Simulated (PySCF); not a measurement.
# B3LYP/def2-SVP run of C2H4NS− (SMILES [H]/N=C\C[S-])

Aim: the vertical singlet–triplet gap of C2H4NS− at B3LYP/def2-SVP, from 2 runs. The job is set up through a Python script.

The results are computed with PySCF 2.14.0.

**1. The system as given**

C2H4NS− has 8 atoms, charge -1, and is taken as a singlet. SMILES: `[H]/N=C\C[S-]`. The coordinates come from a GFN2-xTB relaxation. This is one conformer, not always the lowest.

Bond lengths: N1–C2 1.277 Å, C2–C3 1.472 Å, C3–S4 1.819 Å, N1–H5 1.025 Å, C2–H6 1.087 Å, C3–H7 1.096 Å, C3–H8 1.097 Å. Angles: N1–C2–C3 129.0°, C2–C3–S4 96.8°, N1–C2–H6 115.7°, C3–C2–H6 115.0°, C2–N1–H5 111.9°, C2–C3–H7 114.3°, C2–C3–H8 113.5°, S4–C3–H7 110.4°, S4–C3–H8 110.8°, H7–C3–H8 110.2°.

**2. The energy at B3LYP/def2-SVP**

run.py

```python
# N=CC[S-]
from pyscf import gto, dft

mol = gto.Mole()
mol.atom = '''
N       -0.126350       1.637600      -0.346900
C       -0.042310       0.600290       0.393890
C        0.256120      -0.789980       0.012520
S       -1.450650      -1.411140       0.104050
H        0.109680       1.431140      -1.322410
H       -0.296530       0.745830       1.441130
H        0.896890      -1.325360       0.722690
H        0.653160      -0.888380      -1.004960
'''
mol.spin = 0
mol.verbose = 3
mol.basis = 'def2-svp'
mol.charge = -1
mol.max_memory = 1860
mol.build()

calc0 = dft.RKS(mol)
calc0.xc = 'b3lyp'
calc0.grids.level = 5
calc0.conv_tol = 1e-10
calc0.kernel()
if not calc0.converged:
    calc0 = calc0.newton().run(calc0.mo_coeff, calc0.mo_occ)

e_final = calc0.e_tot
print('E = %.10f Eh' % e_final)
```

Launch:

```
OMP_NUM_THREADS=1 python run.py
```

The program printed:

```text
converged SCF energy = -531.342925065378
E = -531.3429250654 Eh
```

Run time: 17 s. Hardware: 1 thread of Intel Xeon Platinum 8259CL at 2.50GHz (Skylake/Cascade Lake), shared host; peak memory 0.4 GiB.

**3. The triplet, same level**

job.py

```python
from pyscf import gto, dft

system = gto.M(
    atom='''
N     -0.238767     3.094616    -0.655546
C     -0.079954     1.134384     0.744344
C      0.483997    -1.492846     0.023659
S     -2.741331    -2.666668     0.196626
H      0.207265     2.704463    -2.498993
H     -0.560360     1.409414     2.723341
H      1.694876    -2.504567     1.365686
H      1.234294    -1.678795    -1.899099
''',
    spin=2,
    max_memory=1860,
    charge=-1,
    basis='def2-svp',
    unit='bohr',
    verbose=3,
)

mf = dft.UKS(system, xc='b3lyp')
mf.grids.level = 5
mf.conv_tol = 1e-10
mf.kernel()
if not mf.converged:
    mf = mf.newton().run(mf.mo_coeff, mf.mo_occ)

energy = mf.e_tot
print(f'total energy: {energy:.8f} hartree')
```

Launch:

```
OMP_NUM_THREADS=1 python job.py
```

The program printed:

```text
WARN: HOMO -0.0795313790340781 >= LUMO -0.262085475805381

WARN: HOMO 0.236580457781465 >= LUMO 0.168998082639814

WARN: HOMO 0.173087291117874 >= LUMO 0.0999360061641408

WARN: HOMO 0.159364409262957 >= LUMO 0.0541817280930426

WARN: HOMO 0.161837420298055 >= LUMO 0.0698139413114105

WARN: HOMO 0.15624893455578 >= LUMO 0.0740315518058958

WARN: HOMO 0.154885833674138 >= LUMO 0.0741923053112066

WARN: HOMO 0.153207602278237 >= LUMO 0.0754888784723295

WARN: HOMO 0.152797828897233 >= LUMO 0.0754706355209942

WARN: HOMO 0.152558439261172 >= LUMO 0.0756116029148282

WARN: HOMO 0.15234776084625 >= LUMO 0.0755647021646197

WARN: HOMO 0.152307552180631 >= LUMO 0.0755000080167409

WARN: HOMO 0.152361729092682 >= LUMO 0.0754406478476604

WARN: HOMO 0.152290430103597 >= LUMO 0.0754862829681175

WARN: HOMO 0.152342497570024 >= LUMO 0.0754616457312904

WARN: HOMO 0.152339009978784 >= LUMO 0.0754696921129785

WARN: HOMO 0.152341769786105 >= LUMO 0.0754731136117699

WARN: HOMO 0.152342631187769 >= LUMO 0.0754735363260726

WARN: HOMO 0.152342988008805 >= LUMO 0.0754734004504098

WARN: HOMO 0.152343440292634 >= LUMO 0.0754737026408754

converged SCF energy = -531.214014154462  <S^2> = 2.0061493  2S+1 = 3.0040967
total energy: -531.21401415 hartree
```

Run time: 42 s. Hardware: 1 thread of Intel Xeon Platinum 8259CL at 2.50GHz (Skylake/Cascade Lake), shared host; peak memory 0.43 GiB.

**4. Summary of results**

At B3LYP/def2-SVP:

| quantity | value |
| --- | --- |
| singlet: total energy | -531.34293 Eh |
| singlet: HOMO energy | 0.96 eV |
| singlet: LUMO energy | 5.62 eV |
| singlet: HOMO–LUMO gap (to an unbound level, set by the basis) | 4.66 eV |
| triplet: total energy | -531.21401 Eh |
| triplet: HOMO energy (highest over α and β) | 4.15 eV |
| triplet: ⟨S²⟩ | 2.006 |
| vertical energy of the triplet above the singlet | 3.508 eV |

In words: At this shape the triplet lies 3.51 eV (338 kJ/mol) above the singlet. For an anion a state so high probably lies above electron detachment. Mulliken charges (singlet) run from -0.67 on S4 to +0.07 on C3. The HOMO (singlet) lies at positive energy, 0.96 eV; only total energies tell whether the electron is bound. Mulliken charges (triplet) run from -0.38 on S4 to +0.06 on C3. The HOMO (triplet) lies at positive energy, 4.15 eV; only total energies tell whether the electron is bound.
